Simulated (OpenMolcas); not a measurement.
# HS (SMILES [SH]) at 6 levels

We compute a comparison of 6 runs (UB3LYP/pcseg-0, UM06-2X/pcseg-0, UPBE/pcseg-0, USVWN5/pcseg-0, ROMP2/pcseg-0, ROCCSD(T)/pcseg-0) of HS. 

The calculation is run with OpenMolcas 26.06.

## 1. The system as given

HS: 2 atoms, total charge 0, spin state doublet. SMILES: `[SH]`. The S1–H2 distance was set to 1.682 Å, away from the relaxed value.

Bond lengths: S1–H2 1.682 Å.

## 2. The energy at UB3LYP/pcseg-0 (run 1)

run.input reads:

```
* HS Kohn-Sham DFT
&gateway
baslib
$CurrDir
coord
2
angstrom
S        0.861880      -0.281728       0.443211
H       -0.574560       0.187810      -0.295460
basis
pcseg-0
group
NoSym
&seward
gridinput
Grid=UltraFine
End of Grid
&scf
uhf
spin
2
ksdft
B3LYP
thresholds
1e-10 1e-07 1e-07 1e-05
prorbitals
1 1
```

The basis set pcseg-0 is read from a file made from the Basis Set Exchange's data (not shown).

Started as:

```sh
export MOLCAS_MEM=1860
pymolcas run.input > run.log
```

The program printed:

```text
--- Start Module: gateway ---
[...]
--- Stop Module: gateway /rc=_RC_ALL_IS_WELL_ ---
--- Start Module: seward ---
[...]
      Basis functions           15
--- Stop Module: seward /rc=_RC_ALL_IS_WELL_ ---
--- Start Module: scf ---
[...]
       Convergence after  11 Iterations
[...]
::    Total KS-DFT energy                            -398.2611572645
[...]
      Total spin, S                                     0.5015542671
[...]
      Total electronic charge=   17.000000
      Total            charge=   -0.000000
[...]
      Dipole Moment (debye):
      Origin of the operator (angstrom)=    0.8180   -0.2674    0.4206
                   X= -8.9865E-01               Y=  2.9375E-01               Z= -4.6212E-01           Total=  1.0523E+00
      Quadrupole Moment (debye*angstrom):
[...]
--- Stop Module: scf /rc=_RC_ALL_IS_WELL_ ---
[...]
```

It took 3.6 s on 1 thread of Arm Neoverse V1, shared host; peak memory 0.37 GiB.

## 3. A single-point energy at UM06-2X/pcseg-0 (run 2)

run.inp reads:

```
* HS Kohn-Sham DFT
&GATEWAY
BasLib = $CurrDir
Coord
2
angstrom
S        0.861880      -0.281728       0.443211
H       -0.574560       0.187810      -0.295460
Basis = pcseg-0
Group = NoSym
&SEWARD
GridInput
Grid=UltraFine
End of Grid
&SCF
UHF
Spin = 2
KSDFT = M062X
Thresholds = 1e-10 1e-07 1e-07 1e-05
PrOrbitals = 1 1
```

The basis set pcseg-0 is read from a file made from the Basis Set Exchange's data (not shown).

Started as:

```sh
export MOLCAS_MEM=1860
pymolcas run.inp > run.log
```

The program printed:

```text
--- Start Module: gateway ---
[...]
--- Stop Module: gateway /rc=_RC_ALL_IS_WELL_ ---
--- Start Module: seward ---
[...]
      Basis functions           15
--- Stop Module: seward /rc=_RC_ALL_IS_WELL_ ---
--- Start Module: scf ---
[...]
       Convergence after  40 Iterations
[...]
::    Total KS-DFT energy                            -398.2161542877
[...]
      Total spin, S                                     0.5023455016
[...]
      Total electronic charge=   17.000000
      Total            charge=   -0.000000
[...]
      Dipole Moment (debye):
      Origin of the operator (angstrom)=    0.8180   -0.2674    0.4206
                   X= -1.0043E+00               Y=  3.2829E-01               Z= -5.1646E-01           Total=  1.1761E+00
      Quadrupole Moment (debye*angstrom):
[...]
--- Stop Module: scf /rc=_RC_ALL_IS_WELL_ ---
[...]
```

It took 10 s on 1 thread of Arm Neoverse V1, shared host; peak memory 0.37 GiB.

## 4. The energy at UPBE/pcseg-0 (run 3)

run.input reads:

```
* HS Kohn-Sham DFT
>>> EXPORT MOLCAS_PRINT=2

&gateway
  baslib=$CurrDir
  coord
  2
  angstrom
  S        0.861880      -0.281728       0.443211
  H       -0.574560       0.187810      -0.295460
  basis=pcseg-0
  group=NoSym

&seward
  gridinput
  Grid=UltraFine
  End of Grid

&scf
  uhf
  spin=2
  ksdft=PBE
  thresholds=1e-10 1e-07 1e-07 1e-05
  prorbitals=1 1
```

The basis set pcseg-0 is read from a file made from the Basis Set Exchange's data (not shown).

Started as:

```sh
export MOLCAS_MEM=1860
pymolcas run.input > run.log
```

The program printed:

```text
--- Start Module: gateway ---
[...]
--- Stop Module: gateway /rc=_RC_ALL_IS_WELL_ ---
--- Start Module: seward ---
[...]
      Basis functions           15
--- Stop Module: seward /rc=_RC_ALL_IS_WELL_ ---
--- Start Module: scf ---
[...]
       Convergence after  11 Iterations
[...]
::    Total KS-DFT energy                            -398.0689879559
[...]
      Total spin, S                                     0.5012912797
[...]
      Total electronic charge=   17.000000
      Total            charge=   -0.000000
[...]
      Dipole Moment (debye):
      Origin of the operator (angstrom)=    0.8180   -0.2674    0.4206
                   X= -9.5574E-01               Y=  3.1241E-01               Z= -4.9148E-01           Total=  1.1192E+00
      Quadrupole Moment (debye*angstrom):
[...]
--- Stop Module: scf /rc=_RC_ALL_IS_WELL_ ---
[...]
```

Wall time 3.3 s (1 thread of Arm Neoverse V1, shared host); peak memory 0.37 GiB.

Runs 4 to 5 aren't shown in full; the table further down has their settings and results.

## 5. A single-point energy at ROCCSD(T)/pcseg-0 (run 6)

run.inp reads:

```
&GATEWAY
BASLIB = $CurrDir
COORD
2
angstrom
S        0.861880      -0.281728       0.443211
H       -0.574560       0.187810      -0.295460
BASIS = pcseg-0
GROUP = NoSym
&SEWARD
&SCF
UHF
SPIN = 2
THRESHOLDS = 1e-10 1e-07 1e-07 1e-05
PRORBITALS = 1 1
&RASSCF
FILEORB = $Project.UnaOrb
SPIN = 2
NACTEL = 1 0 0
INACTIVE = 8
RAS2 = 1
OUTORBITALS = Canonical
ORBLISTING = Nothing
&MOTRA
JOBIPH
FROZEN = 5
&CCSDT
CCT
TRIPLES = 3
ITERATIONS = 80
ACCURACY = 1e-08
EXTRAPOLATION = 5 4
```

The basis set pcseg-0 is read from a file made from the Basis Set Exchange's data (not shown).

Started as:

```sh
export MOLCAS_MEM=1860
pymolcas run.inp > run.log
```

The program printed:

```text
--- Start Module: gateway ---
[...]
--- Stop Module: gateway /rc=_RC_ALL_IS_WELL_ ---
[...]
      Basis functions           15
[...]
       Convergence after  12 Iterations
[...]
::    Total SCF energy                               -397.5472312722
[...]
      Total spin, S                                     0.5282803347
[...]
      Number of active orbitals                  1
[...]
      Spin quantum number                      0.5
[...]
      Active orbitals                            1
[...]
      Number of CSFs                             1
[...]
      Number of root(s) required                 1
[...]
      Convergence after  6 iterations
[...]
      printout of CI-coefficients larger than  0.05 for root  1
      energy=    -397.545444
      conf/sym  1     Coeff  Weight
             1  u   1.00000 1.00000
      Natural orbitals and occupation numbers for root  1
      sym 1:   1.000000
      ************************************************************************************************************************
      *                                                    Final results                                                     *
[...]
::    RASSCF root number  1 Total energy:   -397.54544364
[...]
      Total electronic charge=   17.000000
      Total            charge=   -0.000000
[...]
      Dipole Moment (debye):
      Origin of the operator (angstrom)=    0.8180   -0.2674    0.4206
                   X= -1.0123E+00               Y=  3.3089E-01               Z= -5.2056E-01           Total=  1.1854E+00
      Quadrupole Moment (debye*angstrom):
[...]
--- Start Module: motra ---
[...]
      *** WARNING: Default frozen orbitals is overwritten by user input.
      *** Default values:   5
[...]
--- Stop Module: motra /rc=_RC_ALL_IS_WELL_ ---
--- Start Module: ccsdt ---
[...]
      Convergence after                    16  Iterations
      Total energy (diff) :    -397.60735979      -0.00000001
[...]
 METHOD                       : CCSD+T(CCSD)+<T3(1)WT1>+<T3(1)UT2> = CCSD(T)
[...]
       CCSD     =      -397.6073597938318
[...]
--- Stop Module: ccsdt /rc=_RC_ALL_IS_WELL_ ---
[...]
```

It took 2.4 s on 1 thread of Arm Neoverse V1, shared host; peak memory 0.37 GiB.

## 6. All runs side by side

| run | level | integration grid | frozen core orbitals | energy (Eh) | dipole moment (D) | HOMO energy (eV) | LUMO energy (eV) | wall time |
| --- | --- | --- | --- | --- | --- | --- | --- | --- |
| 1 | UB3LYP/pcseg-0 | UltraFine | – | -398.261157 | 1.05 | -6.92 | -4.77 | 3.6 s |
| 2 | UM06-2X/pcseg-0 | UltraFine | – | -398.216154 | 1.18 | -8.42 | -3.34 | 10 s |
| 3 | UPBE/pcseg-0 | UltraFine | – | -398.068988 | 1.12 | -5.83 | -5.66 | 3.3 s |
| 4 | USVWN5/pcseg-0 | UltraFine | – | -396.863605 | 1.23 | -6.02 | -5.80 | 3 s |
| 5 | ROMP2/pcseg-0 | – | 5 | -397.592688 | – | – | – | 2.4 s |
| 6 | ROCCSD(T)/pcseg-0 | – | 5 | -397.607918 | – | – | – | 2.4 s |

## 7. Outcome

| quantity | value |
| --- | --- |
| run 6: total energy | -397.60792 Eh |
| run 6: (T) correction | -0.56 mEh |

Over runs 1, 2, 3, 4 the dipole moment (its size) runs from 1.05 D (UB3LYP/pcseg-0) to 1.23 D (USVWN5/pcseg-0). Totals of different functionals can't be ranked against each other. All runs together took 25 s, the longest 10 s.
